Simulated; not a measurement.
Born–Oppenheimer molecular dynamics of C2H4Cl2 (8 atoms, charge 0, multiplicity 1). It starts at the highest image of a converged band. Of that band: Neighbouring images differ by up to 1.5 eV, so the band resolves the path poorly. A vibrational analysis at the climbing image gives one clearly imaginary mode, 1413i cm⁻¹: a first-order saddle point.

Level of theory: RKS PBE0-D4/def2-SVP.

```yaml
ensemble: NVE (velocity Verlet)
time_step: 0.5 fs
steps_asked: 200
starting_velocities_drawn_for: 100 K
seed: 9508
```

Frames 2.5 fs apart, positions in Å, forces in eV/Å.

Velocities at 70.0 fs (Å/ps):

```
Cl 1.73 0.96 -5.07
C 10.11 12.31 18.36
Cl -3.57 -5.05 0.48
H -10.67 -0.80 -25.81
C -0.63 2.13 -0.92
H -28.28 -40.70 -13.92
H 7.51 -4.08 33.80
H -16.80 17.53 -40.35
```

```xyz
8
Properties=species:S:1:pos:R:3:forces:R:3 time_fs=70.0 energy_less_start_eV=-0.777 T=1103
Cl -1.660 -0.781 0.927 1.73 1.34 0.07
C -0.381 0.432 -0.207 0.23 -2.70 0.91
Cl -0.959 -0.250 -1.713 0.75 0.81 -1.01
H -0.909 1.355 -0.011 0.42 0.71 0.17
C 1.165 0.048 0.101 -2.73 -1.85 0.82
H 1.260 -0.225 1.159 -0.41 0.62 0.51
H 2.124 0.552 -0.103 -0.81 0.62 -0.93
H 1.099 -0.998 -0.267 0.82 0.44 -0.54
8
Properties=species:S:1:pos:R:3:forces:R:3 time_fs=72.5 energy_less_start_eV=-0.702 T=1006
Cl -1.654 -0.778 0.914 1.80 1.49 0.25
C -0.356 0.455 -0.160 -0.92 -2.91 -0.43
Cl -0.967 -0.262 -1.712 1.01 1.06 -0.50
H -0.923 1.378 -0.067 0.65 0.60 0.45
C 1.156 0.049 0.101 -2.62 -1.72 0.98
H 1.180 -0.309 1.141 -0.05 0.49 0.35
H 2.119 0.563 -0.046 -0.77 0.73 -0.74
H 1.083 -0.942 -0.383 0.90 0.27 -0.36
8
Properties=species:S:1:pos:R:3:forces:R:3 time_fs=75.0 energy_less_start_eV=-0.780 T=1106
Cl -1.645 -0.771 0.902 1.82 1.63 0.42
C -0.335 0.465 -0.116 -2.44 -2.17 -1.35
Cl -0.973 -0.272 -1.713 1.09 1.23 -0.25
H -0.897 1.432 -0.097 1.11 -0.38 0.58
C 1.135 0.041 0.106 -1.91 -1.41 1.01
H 1.098 -0.364 1.142 0.44 0.34 -0.21
H 2.069 0.615 -0.032 -0.82 0.62 -0.30
H 1.120 -0.870 -0.519 0.71 0.14 0.11
8
Properties=species:S:1:pos:R:3:forces:R:3 time_fs=77.5 energy_less_start_eV=-0.925 T=1292
Cl -1.633 -0.763 0.891 1.77 1.76 0.57
C -0.327 0.462 -0.077 -3.14 -2.36 -1.99
Cl -0.978 -0.280 -1.714 1.07 1.40 -0.13
H -0.809 1.467 -0.092 0.74 -0.47 0.62
C 1.104 0.026 0.115 -0.80 -0.86 0.03
H 1.042 -0.401 1.133 0.85 -0.01 -0.15
H 1.969 0.704 -0.035 -0.77 0.34 0.20
H 1.197 -0.787 -0.647 0.29 0.20 0.84
8
Properties=species:S:1:pos:R:3:forces:R:3 time_fs=80.0 energy_less_start_eV=-1.076 T=1487
Cl -1.618 -0.751 0.880 1.60 1.82 0.74
C -0.334 0.448 -0.049 -3.16 -3.32 -2.25
Cl -0.981 -0.285 -1.715 1.00 1.57 -0.06
H -0.679 1.480 -0.052 -0.10 0.19 0.50
C 1.069 0.007 0.124 0.35 0.15 -0.98
H 1.035 -0.438 1.117 0.99 -0.33 0.26
H 1.825 0.813 -0.026 -0.53 -0.06 0.59
H 1.292 -0.694 -0.727 -0.16 -0.01 1.20
8
Properties=species:S:1:pos:R:3:forces:R:3 time_fs=82.5 energy_less_start_eV=-1.242 T=1701
Cl -1.600 -0.736 0.871 1.27 1.70 0.96
C -0.357 0.418 -0.032 -3.12 -3.07 -2.14
Cl -0.982 -0.288 -1.716 0.93 1.68 -0.06
H -0.554 1.497 0.019 -0.62 -0.25 0.27
C 1.036 -0.011 0.130 1.09 1.02 -0.37
H 1.086 -0.492 1.113 0.77 -0.09 -0.04
H 1.650 0.918 0.016 -0.04 -0.50 0.71
H 1.379 -0.603 -0.739 -0.29 -0.49 0.67
8
Properties=species:S:1:pos:R:3:forces:R:3 time_fs=85.0 energy_less_start_eV=-1.311 T=1790
Cl -1.581 -0.718 0.864 0.66 1.26 1.31
C -0.395 0.372 -0.025 -2.44 -1.91 -1.75
Cl -0.982 -0.288 -1.717 0.82 1.69 -0.14
H -0.465 1.496 0.104 -1.13 -1.26 -0.15
C 1.008 -0.025 0.134 1.48 1.29 0.96
H 1.180 -0.550 1.105 0.14 0.41 -0.59
H 1.474 0.993 0.099 0.65 -0.82 0.52
H 1.450 -0.540 -0.713 -0.17 -0.66 -0.16
8
Properties=species:S:1:pos:R:3:forces:R:3 time_fs=87.5 energy_less_start_eV=-1.333 T=1819
Cl -1.560 -0.698 0.858 -0.39 0.30 1.95
C -0.445 0.317 -0.027 -0.76 -1.41 -1.53
Cl -0.980 -0.286 -1.718 0.65 1.58 -0.33
H -0.444 1.427 0.180 -1.57 -0.96 -0.55
C 0.987 -0.032 0.141 1.71 0.96 0.88
H 1.283 -0.586 1.066 -0.54 0.40 -0.33
H 1.337 1.021 0.212 1.27 -0.75 0.14
H 1.510 -0.512 -0.692 -0.37 -0.11 -0.24
8
Properties=species:S:1:pos:R:3:forces:R:3 time_fs=90.0 energy_less_start_eV=-1.315 T=1795
Cl -1.540 -0.678 0.856 -2.01 -1.38 3.09
C -0.499 0.254 -0.037 1.70 -1.22 -1.92
Cl -0.977 -0.280 -1.721 0.43 1.32 -0.64
H -0.514 1.306 0.224 -1.42 0.60 -0.68
C 0.975 -0.034 0.153 1.42 0.62 -0.09
H 1.355 -0.600 1.010 -0.83 -0.20 0.52
H 1.272 1.007 0.334 1.35 -0.22 -0.22
H 1.547 -0.491 -0.684 -0.64 0.48 -0.07
8
Properties=species:S:1:pos:R:3:forces:R:3 time_fs=92.5 energy_less_start_eV=-1.217 T=1668
Cl -1.523 -0.660 0.860 -3.94 -3.58 4.71
C -0.544 0.186 -0.057 4.22 0.99 -2.47
Cl -0.973 -0.273 -1.724 0.19 0.84 -1.15
H -0.666 1.216 0.227 -0.61 1.06 -0.93
C 0.970 -0.034 0.165 0.73 0.67 -0.16
H 1.379 -0.626 0.982 -0.95 -0.60 0.72
H 1.285 0.979 0.443 0.80 0.08 -0.45
H 1.548 -0.444 -0.682 -0.45 0.54 -0.28
8
Properties=species:S:1:pos:R:3:forces:R:3 time_fs=95.0 energy_less_start_eV=-1.104 T=1523
Cl -1.513 -0.648 0.871 -5.07 -5.10 5.92
C -0.569 0.124 -0.089 5.06 4.70 -2.22
Cl -0.969 -0.263 -1.729 -0.02 0.12 -1.92
H -0.851 1.181 0.173 0.74 -0.19 -1.31
C 0.969 -0.029 0.177 0.29 0.61 0.65
H 1.346 -0.683 0.991 -1.05 -0.28 -0.09
H 1.345 0.952 0.527 0.04 -0.07 -0.54
H 1.523 -0.367 -0.697 0.01 0.21 -0.49
8
Properties=species:S:1:pos:R:3:forces:R:3 time_fs=97.5 energy_less_start_eV=-1.129 T=1555
Cl -1.511 -0.645 0.892 -4.42 -4.79 5.46
C -0.569 0.084 -0.132 3.86 5.97 -0.85
Cl -0.965 -0.254 -1.738 -0.17 -0.75 -2.96
H -0.994 1.139 0.046 1.74 -0.57 -0.87
C 0.969 -0.022 0.191 0.07 0.11 0.30
H 1.251 -0.757 0.997 -0.71 0.16 -0.78
H 1.409 0.923 0.579 -0.49 -0.07 -0.36
H 1.497 -0.276 -0.736 0.12 -0.06 0.06
```

Of the whole run (100 fs, mean temperature of the second half 1696 K): The conserved energy stayed within 0.18 meV per atom of its start (net change -0.16 meV per atom), so the integration is sound. The system heated up, since it started high on the potential surface and ran downhill. A run of 0.1 ps of so small a system gives no equilibrium averages. The orbitals stay closed-shell, which can raise the energy where a bond breaks towards radicals; this wasn't checked here.

The run took 5.8 min on 2 threads of Arm Neoverse V1, on a shared host, peak memory 0.16 GiB.
